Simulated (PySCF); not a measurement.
# NO (nitric oxide) at UTPSS/def2-TZVPPD

Aim: the energy change on altering one bond length of NO (nitric oxide) at UTPSS/def2-TZVPPD, from 2 runs. 

Program for the calculation: PySCF 2.14.0.

3 further runs of the same task are left out: 1 that didn't finish, 2 set aside as unsound or not needed. Runs told in other sessions of the task aren't counted.

## 1. The molecule

The species is NO (2 atoms), meant as a doublet with charge 0. SMILES: `[N]=O`. The shape is that of a GFN2-xTB optimisation.

Bond lengths: N1–O2 1.155 Å.

## 2. A single-point energy at UTPSS/def2-TZVPPD

Input file job.py:

```python
from pyscf import gto, dft

mol = gto.M(
    atom='''
N     -0.490230     0.179450    -0.247330
O      0.490230    -0.179450     0.247330
''',
    basis='def2-tzvppd',
    verbose=3,
    charge=0,
    spin=1,
    max_memory=1860,
)

mf = dft.UKS(mol, xc='tpss')
mf.conv_tol = 1e-10
mf.grids.level = 5
mf.kernel()
if not mf.converged:
    mf = mf.newton().run(mf.mo_coeff, mf.mo_occ)

energy = mf.e_tot
print(f'total energy: {energy:.8f} hartree')
```

Started as:

```console
$ OMP_NUM_THREADS=1 python job.py
```

Log:

```text
WARN: HOMO -0.133274140757773 >= LUMO -0.133274140757781

converged SCF energy = -129.967401619813  <S^2> = 0.75299455  2S+1 = 2.0029923
total energy: -129.96740162 hartree
```

It took 12 s on 1 thread of Intel Xeon Platinum 8375C at 2.90GHz (Ice Lake), shared host; peak memory 0.4 GiB.

## 3. The distorted shape, same level

Input file input.xyz:

```xyz
2
NO
N     -1.274595     0.466569    -0.643057
O      0.490230    -0.179450     0.247330
```

Input file run.py:

```python
from pyscf import gto, dft

molecule = gto.M(
    atom='input.xyz',
    spin=1,
    basis='def2-tzvppd',
    max_memory=1860,
    verbose=3,
)

myscf = dft.UKS(molecule, xc='tpss')
myscf.conv_tol = 1e-10
myscf.grids.level = 5
myscf.kernel()
if not myscf.converged:
    myscf = myscf.newton().run(myscf.mo_coeff, myscf.mo_occ)

e_final = myscf.e_tot
print('Final energy', e_final)
```

Started as:

```console
$ OMP_NUM_THREADS=1 python run.py
```

Log:

```text
WARN: HOMO -0.200033046437156 >= LUMO -0.200033046437152

WARN: HOMO -0.230749493746252 >= LUMO -0.238000659008305

WARN: HOMO -0.23144652649701 >= LUMO -0.243372873586458

converged SCF energy = -129.746427051259  <S^2> = 2.1604036  2S+1 = 3.1050949
Final energy -129.746427051259
```

Wall time 24 s (1 thread of Intel Xeon Platinum 8375C at 2.90GHz (Ice Lake), shared host); peak memory 0.4 GiB.

## 4. Outcome

At UTPSS/def2-TZVPPD:

```
                                                         quantity          value
                                        first shape: total energy  -129.96740 Eh
                                       first shape: dipole moment         0.17 D
                  first shape: HOMO energy (highest over α and β)       -4.74 eV
                   first shape: LUMO energy (lowest over α and β)       -4.04 eV
                                                first shape: ⟨S²⟩          0.753
                                    distorted shape: total energy  -129.74643 Eh
                                   distorted shape: dipole moment         0.89 D
              distorted shape: HOMO energy (highest over α and β)       -7.46 eV
               distorted shape: LUMO energy (lowest over α and β)       -5.64 eV
                                            distorted shape: ⟨S²⟩          2.160
energy change with the N1–O2 bond stretched from 1.155 to 2.080 Å       6.013 eV
```

With the N1–O2 bond stretched from 1.155 to 2.080 Å the energy rises by 6.01 eV (580 kJ/mol). The first shape isn't relaxed at this level, so the change isn't measured from a minimum. ⟨S²⟩ (distorted shape) is 2.16 where a pure doublet has 0.75: the reference is spin-contaminated.
